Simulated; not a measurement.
These are frozen-core CCSD(T)/def2-TZVPP values and carry that method's errors.

Input:
```yaml
crystal:
  periodic: [false, false, false]
  atoms:
    - { symbol: Cl, position_ang: [0.0, 0.0, 0.0] }
basis:
  gaussian: { orbitals: def2-TZVPP }
correlation:
  method: ccsd_t
magnetization:
  spin_polarized: true
  initial_magnetization: 1
```

Output:

```
WARN dft: RAYON_NUM_THREADS=2 ignored (pool sized by the plan → 2); use --threads N
Functional definition: HF
244 factors; integrals over basis functions are off by at most 1.6e-4 eV
mean field evaluation 1: about -12502.7790 eV, gradient 6.0e0 eV
mean field evaluation 2: about -12502.7816 eV, gradient 6.0e0 eV
mean field evaluation 4: about -12502.9975 eV, gradient 5.8e-1 eV
mean field evaluation 8: about -12503.0021 eV, gradient 4.9e-3 eV
mean field evaluation 16: about -12502.9992 eV, gradient 6.3e-1 eV
mean field evaluation 32: about -12503.0021 eV, gradient 3.1e-3 eV
mean field evaluation 64: about -12503.0021 eV, gradient 4.8e-3 eV
mean field -12503.00210165 eV, -459.4768523965 hartree, gradient 5.7e-6 eV, S^2 0.759733; 4 other end points of the search recorded, 0 dependent functions left out
5 core orbitals not correlated
reference -12503.00210165 eV, -459.4768523965 hartree; 4, 3 occupied and 33, 34 virtual orbitals, 244 factors
second order -4.31166794 eV of doubles, -0.00000000 eV of singles
cycle   1  -4.80487652 eV  change   -4.9e-1 eV  update   4.0e-2
cycle   2  -4.94678905 eV  change   -1.4e-1 eV  update   1.3e-2
cycle   3  -4.95363062 eV  change   -6.8e-3 eV  update   2.8e-3
cycle   4  -4.95329832 eV  change    3.3e-4 eV  update   4.1e-4
cycle   5  -4.95323118 eV  change    6.7e-5 eV  update   9.9e-5
cycle   6  -4.95325428 eV  change   -2.3e-5 eV  update   2.7e-5
cycle   7  -4.95325691 eV  change   -2.6e-6 eV  update   6.5e-6
perturbative correction -0.15683541 eV, -0.0057635950 hartree
Total energy: -12508.11219398 eV, -459.6646448256 hartree
```

Cost: around 0.9 core-seconds (rough).
